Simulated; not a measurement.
**Nudged elastic band run: H₃OS**

Input:

```yaml
crystal:
  periodic: [false, false, false]
  atoms:
    - { symbol: H, position_ang: [-0.127671, -1.35324, 0.084939] }
    - { symbol: O, position_ang: [0.098842, -0.803161, -0.694859] }
    - { symbol: S, position_ang: [-0.224033, 1.176336, 1.030527] }
    - { symbol: H, position_ang: [-0.776016, -0.509164, -1.026597] }
    - { symbol: H, position_ang: [1.028979, 1.48923, 0.605891] }
magnetization:
  spin_polarized: true
  initial_magnetization: 1
basis:
  gaussian: { orbitals: "6-31G*" }
hamiltonian:
  xc: pbe
  dispersion: d4
neb:
  order_check: false
  images: 2
  f_tol: 0.03
  max_iterations: 60
  climbing: false
  final_atoms:
    - { symbol: H, position_ang: [0.16102011, -0.64141725, 1.10325015] }
    - { symbol: O, position_ang: [0.03161616, -0.61168568, -1.15567462] }
    - { symbol: S, position_ang: [-0.2549363, 0.64523684, 0.99076515] }
    - { symbol: H, position_ang: [-0.88925339, -0.4567699, -1.47433878] }
    - { symbol: H, position_ang: [0.95165442, 1.06463699, 0.5358991] }
  initial_path:
    images:
      - { positions_ang: [[-0.127671, -1.35324, 0.084939], [0.098842, -0.803161, -0.694859], [-0.224033, 1.176336, 1.030527], [-0.776016, -0.509164, -1.026597], [1.028979, 1.48923, 0.605891]] }
      - { positions_ang: [[-0.13708541, -0.61175274, 0.06137804], [0.04375665, -0.99354946, -0.81351527], [-0.14120062, 1.10667328, 1.19155824], [-0.83081307, -0.96893889, -1.17360107], [1.06544345, 1.46756881, 0.73408105]] }
      - { positions_ang: [[-0.04085504, -0.37447849, 0.40081509], [0.02134804, -0.92972435, -0.96712047], [-0.15150172, 0.92964023, 1.1783043], [-0.86855887, -0.95147419, -1.32284833], [1.03966859, 1.3260378, 0.71075041]] }
      - { positions_ang: [[0.16102011, -0.64141725, 1.10325015], [0.03161616, -0.61168568, -1.15567462], [-0.2549363, 0.64523684, 0.99076515], [-0.88925339, -0.4567699, -1.47433878], [0.95165442, 1.06463699, 0.5358991]] }
```

Run as:

```bash
$ dft run input.yaml --threads 1 --pin off --max-ram 2048MiB --backend cpu --events-out ev --progress --plain --runs-dir out
```

Output, in part (warnings, iteration lines, the closing report on the highest movable image, with atoms numbered from 0):

```
NEB end point (image 0): max|allowed force component| = 1.847e-2 eV/Å (the criterion of neb.relax_end_points is 1.000e-2)
NEB end point (image 3): max|allowed force component| = 2.270e-2 eV/Å (the criterion of neb.relax_end_points is 1.000e-2)
NEB iter   1: max|band force component| = 1.702e0 eV/Å  barrier→ = 1.0960 eV  barrier← = 0.0000 eV  Δτ_max = 0.2000 Å  (293 SCF iters)
NEB iter   2: max|band force component| = 5.202e-1 eV/Å  barrier→ = 1.0960 eV  barrier← = 0.0000 eV  Δτ_max = 0.1999 Å  (71 SCF iters)
NEB iter   3: max|band force component| = 4.712e-1 eV/Å  barrier→ = 1.0960 eV  barrier← = 0.0000 eV  Δτ_max = 0.2000 Å  (65 SCF iters)
NEB iter   4: max|band force component| = 5.369e-1 eV/Å  barrier→ = 1.0960 eV  barrier← = 0.0000 eV  Δτ_max = 0.0668 Å  (66 SCF iters)
NEB iter   5: max|band force component| = 4.707e-1 eV/Å  barrier→ = 1.0960 eV  barrier← = 0.0000 eV  Δτ_max = 0.0339 Å  (60 SCF iters)
NEB iter   6: max|band force component| = 3.222e-1 eV/Å  barrier→ = 1.0960 eV  barrier← = 0.0000 eV  Δτ_max = 0.0175 Å  (58 SCF iters)
NEB iter   7: max|band force component| = 9.416e-2 eV/Å  barrier→ = 1.0960 eV  barrier← = 0.0000 eV  Δτ_max = 0.0050 Å  (60 SCF iters)
NEB iter   8: max|band force component| = 2.113e-2 eV/Å  barrier→ = 1.0960 eV  barrier← = 0.0000 eV  Δτ_max = 0.0000 Å  (150 SCF iters)
Total energy: -12921.09818636 eV, -474.8416001139 hartree
Atom 0 at     0.161020    -0.641417     1.103250 Å, force    -0.004571     0.014811     0.004435 eV/Å
Atom 1 at     0.031616    -0.611686    -1.155675 Å, force    -0.022696     0.006674    -0.007264 eV/Å
Atom 2 at    -0.254936     0.645237     0.990765 Å, force     0.012281    -0.015385    -0.004174 eV/Å
Atom 3 at    -0.889253    -0.456770    -1.474339 Å, force     0.021840    -0.003669     0.005829 eV/Å
Atom 4 at     0.951654     1.064637     0.535899 Å, force    -0.006853    -0.002431     0.001174 eV/Å
Dipole moment:    -0.053374     0.108843     0.207259 e Å
```

The forces met the threshold. The highest image is an end point: on this band no image between the ends rises above it. So few images can step over the top or miss a turn of the path.

Final band (atoms are numbered from 1 in the order of the input):

```tsv
image	path coordinate (Å)	energy (eV)	H1–O2 (Å)	H1–S3 (Å)
0	0.00	0.00	0.98	2.70
1	0.64	0.09	1.00	2.12
2	1.28	1.01	1.59	1.42
3	1.92	1.10	2.26	1.36
```

Run time: 48 s on 1 CPU thread of a shared host.
